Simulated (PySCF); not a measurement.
Gas-phase reaction: CH₃NH₂ + C₄H₈ (1-butene) = HNC + 4 CH₃

Computed with PySCF and rigid-rotor harmonic-oscillator thermochemistry at 1 bar. S°(298 K) at PBE0/def2-TZVP differs from the NASA 1993 table for C₄H₈ (1-butene) (-15 J/mol/K); whether the harmonic model or the table's entry is off was not settled. † marks an energy on the PBE0/def2-TZVP geometry and frequencies; other levels use their own. MP2 and CCSD(T) freeze the core. 6-31G* has spherical d functions here. Open shells (unrestricted): CH₃ (multiplicity 2); the rest are closed-shell singlets. B3LYP is the form with VWN-RPA correlation. MP2 isn't extrapolated to the basis-set limit; its ΔH°(298 K) is 797.0 kJ in def2-SVP and 813.2 kJ in def2-TZVPP. CCSD(T) isn't extrapolated to the basis-set limit. The harmonic model lacks anharmonicity and excited electronic states, which grow with temperature; levels with a mode under 35 cm⁻¹ are left out. Internal rotation in CH₃NH₂, C₄H₈ (1-butene) is treated as a harmonic vibration of one conformer, which makes the entropy rough.

```json
[
 {"level": "B3LYP/6-31G*", "ΔE electronic, kJ": "854", "ΔH°(298 K), kJ": "778", "ΔS°(298 K), J/K": "454", "ΔG°(1000 K), kJ": "305"},
 {"level": "CCSD(T)/def2-SVP†", "ΔE electronic, kJ": "842", "ΔH°(298 K), kJ": "767", "ΔS°(298 K), J/K": "450", "ΔG°(1000 K), kJ": "299"},
 {"level": "HF/6-31G*", "ΔE electronic, kJ": "588", "ΔH°(298 K), kJ": "499", "ΔS°(298 K), J/K": "465", "ΔG°(1000 K), kJ": "10"},
 {"level": "HF/def2-TZVP†", "ΔE electronic, kJ": "558", "ΔH°(298 K), kJ": "483", "ΔS°(298 K), J/K": "450", "ΔG°(1000 K), kJ": "15"},
 {"level": "MP2/def2-TZVPP†", "ΔE electronic, kJ": "888", "ΔH°(298 K), kJ": "813", "ΔS°(298 K), J/K": "450", "ΔG°(1000 K), kJ": "345"},
 {"level": "PBE/def2-TZVP†", "ΔE electronic, kJ": "881", "ΔH°(298 K), kJ": "806", "ΔS°(298 K), J/K": "450", "ΔG°(1000 K), kJ": "338"},
 {"level": "PBE0/def2-QZVP†", "ΔE electronic, kJ": "874", "ΔH°(298 K), kJ": "799", "ΔS°(298 K), J/K": "450", "ΔG°(1000 K), kJ": "331"},
 {"level": "PBE0/def2-SVP†", "ΔE electronic, kJ": "905", "ΔH°(298 K), kJ": "831", "ΔS°(298 K), J/K": "450", "ΔG°(1000 K), kJ": "363"}
]
```
ΔH° is lowest at HF/def2-TZVP† and highest at PBE0/def2-SVP†. No reference value is set beside these.
